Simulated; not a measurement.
Born–Oppenheimer molecular dynamics of C3H6 + H3N (13 atoms, charge 0, multiplicity 1). It starts from a partly relaxed structure (largest force component 0.09 eV/Å).

Computed with an electronic-structure code, RKS r2SCAN/6-31G.

| Quantity | Value |
| --- | --- |
| ensemble | NVT, Langevin thermostat |
| time step | 1 fs |
| steps asked | 150 |
| set temperature | 300 K |
| friction | 0.005 /fs |
| temperature schedule | 37 steps to 300 K, then 113 steps to 75 K |
| seed | 911651 |

Frames 5 fs apart, positions in Å.

Velocities at 70.0 fs (Å/ps):

```
N 1.67 2.73 -2.06
H 5.96 8.79 -9.16
H 1.85 4.59 -18.36
H 4.63 -23.44 -9.25
C -0.12 -7.51 -6.73
C -4.25 -0.37 -2.12
C -0.06 2.13 7.45
H -5.18 -17.13 14.20
H -9.20 12.04 -4.96
H 8.28 13.37 13.60
H 9.16 7.46 2.33
H 3.04 4.08 -6.46
H 7.70 6.46 2.02
```

```xyz
13
Properties=species:S:1:pos:R:3 time_fs=70.0 energy_less_start_eV=0.214 T=160
N 0.251 0.088 -2.675
H 0.706 -0.789 -2.841
H 0.513 0.597 -1.846
H -0.734 -0.008 -2.843
C -0.148 -0.404 1.853
C -0.533 -0.212 0.350
C 0.528 0.613 0.965
H -0.832 -0.065 2.652
H 0.391 -1.294 2.199
H -1.521 0.230 0.209
H -0.237 -1.023 -0.329
H 1.599 0.380 0.732
H 0.392 1.684 1.115
13
Properties=species:S:1:pos:R:3 time_fs=75.0 energy_less_start_eV=0.173 T=218
N 0.254 0.095 -2.696
H 0.802 -0.747 -2.872
H 0.506 0.647 -1.880
H -0.725 -0.081 -2.866
C -0.157 -0.433 1.822
C -0.555 -0.220 0.352
C 0.544 0.627 1.006
H -0.824 -0.146 2.608
H 0.405 -1.308 2.137
H -1.505 0.278 0.222
H -0.239 -0.973 -0.329
H 1.540 0.416 0.693
H 0.397 1.689 1.145
13
Properties=species:S:1:pos:R:3 time_fs=80.0 energy_less_start_eV=0.182 T=203
N 0.255 0.097 -2.721
H 0.930 -0.621 -2.878
H 0.448 0.664 -1.929
H -0.732 -0.090 -2.833
C -0.159 -0.461 1.790
C -0.575 -0.223 0.379
C 0.559 0.641 1.039
H -0.907 -0.162 2.551
H 0.441 -1.348 1.988
H -1.522 0.289 0.164
H -0.306 -0.942 -0.424
H 1.582 0.433 0.647
H 0.331 1.691 1.237
13
Properties=species:S:1:pos:R:3 time_fs=85.0 energy_less_start_eV=0.279 T=153
N 0.255 0.111 -2.740
H 1.000 -0.553 -2.919
H 0.414 0.724 -1.932
H -0.706 -0.170 -2.858
C -0.161 -0.491 1.768
C -0.583 -0.221 0.393
C 0.572 0.646 1.051
H -0.893 -0.224 2.501
H 0.431 -1.391 1.903
H -1.510 0.277 0.159
H -0.345 -0.834 -0.436
H 1.557 0.488 0.691
H 0.275 1.643 1.333
13
Properties=species:S:1:pos:R:3 time_fs=90.0 energy_less_start_eV=0.170 T=207
N 0.257 0.134 -2.754
H 1.009 -0.488 -3.003
H 0.389 0.742 -1.986
H -0.645 -0.272 -2.935
C -0.156 -0.525 1.751
C -0.581 -0.190 0.381
C 0.554 0.640 1.051
H -0.829 -0.304 2.598
H 0.391 -1.450 1.911
H -1.557 0.309 0.258
H -0.280 -0.842 -0.469
H 1.626 0.532 0.744
H 0.284 1.635 1.423
13
Properties=species:S:1:pos:R:3 time_fs=95.0 energy_less_start_eV=0.206 T=189
N 0.262 0.149 -2.780
H 1.056 -0.386 -3.072
H 0.336 0.763 -1.976
H -0.630 -0.288 -2.966
C -0.148 -0.562 1.752
C -0.575 -0.151 0.352
C 0.525 0.634 1.054
H -0.730 -0.354 2.639
H 0.361 -1.514 1.900
H -1.545 0.303 0.344
H -0.270 -0.809 -0.414
H 1.562 0.542 0.795
H 0.307 1.613 1.466
13
Properties=species:S:1:pos:R:3 time_fs=100.0 energy_less_start_eV=0.182 T=221
N 0.264 0.160 -2.809
H 1.134 -0.265 -3.118
H 0.295 0.738 -1.989
H -0.623 -0.259 -2.991
C -0.128 -0.602 1.762
C -0.567 -0.111 0.350
C 0.500 0.614 1.070
H -0.718 -0.337 2.644
H 0.406 -1.554 1.810
H -1.574 0.323 0.287
H -0.317 -0.802 -0.488
H 1.551 0.501 0.748
H 0.274 1.600 1.486
13
Properties=species:S:1:pos:R:3 time_fs=105.0 energy_less_start_eV=0.236 T=173
N 0.265 0.172 -2.834
H 1.135 -0.161 -3.156
H 0.275 0.718 -1.996
H -0.602 -0.285 -3.057
C -0.109 -0.631 1.760
C -0.575 -0.097 0.353
C 0.501 0.588 1.092
H -0.757 -0.390 2.595
H 0.472 -1.544 1.723
H -1.535 0.358 0.198
H -0.375 -0.720 -0.479
H 1.503 0.490 0.672
H 0.245 1.564 1.490
13
Properties=species:S:1:pos:R:3 time_fs=110.0 energy_less_start_eV=0.178 T=194
N 0.260 0.190 -2.856
H 1.149 -0.125 -3.228
H 0.248 0.714 -1.989
H -0.549 -0.331 -3.151
C -0.095 -0.643 1.732
C -0.597 -0.107 0.366
C 0.517 0.574 1.113
H -0.796 -0.560 2.568
H 0.502 -1.547 1.712
H -1.539 0.440 0.222
H -0.305 -0.703 -0.531
H 1.477 0.514 0.614
H 0.282 1.546 1.524
13
Properties=species:S:1:pos:R:3 time_fs=115.0 energy_less_start_eV=0.185 T=191
N 0.260 0.202 -2.884
H 1.144 -0.056 -3.271
H 0.211 0.683 -2.023
H -0.523 -0.336 -3.195
C -0.095 -0.653 1.696
C -0.613 -0.133 0.373
C 0.539 0.580 1.125
H -0.771 -0.686 2.546
H 0.496 -1.572 1.708
H -1.539 0.431 0.346
H -0.260 -0.636 -0.499
H 1.530 0.524 0.646
H 0.358 1.556 1.571
13
Properties=species:S:1:pos:R:3 time_fs=120.0 energy_less_start_eV=0.188 T=197
N 0.263 0.216 -2.922
H 1.176 0.033 -3.300
H 0.178 0.675 -2.012
H -0.549 -0.318 -3.208
C -0.097 -0.673 1.663
C -0.611 -0.145 0.389
C 0.558 0.595 1.130
H -0.726 -0.676 2.560
H 0.492 -1.599 1.630
H -1.583 0.346 0.448
H -0.306 -0.621 -0.564
H 1.561 0.486 0.753
H 0.408 1.548 1.630
13
Properties=species:S:1:pos:R:3 time_fs=125.0 energy_less_start_eV=0.236 T=171
N 0.260 0.235 -2.954
H 1.171 0.100 -3.333
H 0.200 0.676 -2.075
H -0.503 -0.303 -3.273
C -0.083 -0.708 1.645
C -0.604 -0.135 0.398
C 0.564 0.600 1.137
H -0.678 -0.594 2.546
H 0.501 -1.609 1.550
H -1.612 0.259 0.476
H -0.447 -0.612 -0.550
H 1.605 0.428 0.777
H 0.375 1.529 1.680
```

Of the whole run (150 fs, mean temperature of the second half 181 K): The schedule's set-point averaged 150 K over the second half and the system 181 K, so it lags behind the ramp. A run of 0.15 ps of so small a system gives no equilibrium averages. Limits of this set-up: no polarisation functions.

The run took 6.2 min on 1 CPU thread of a shared host.
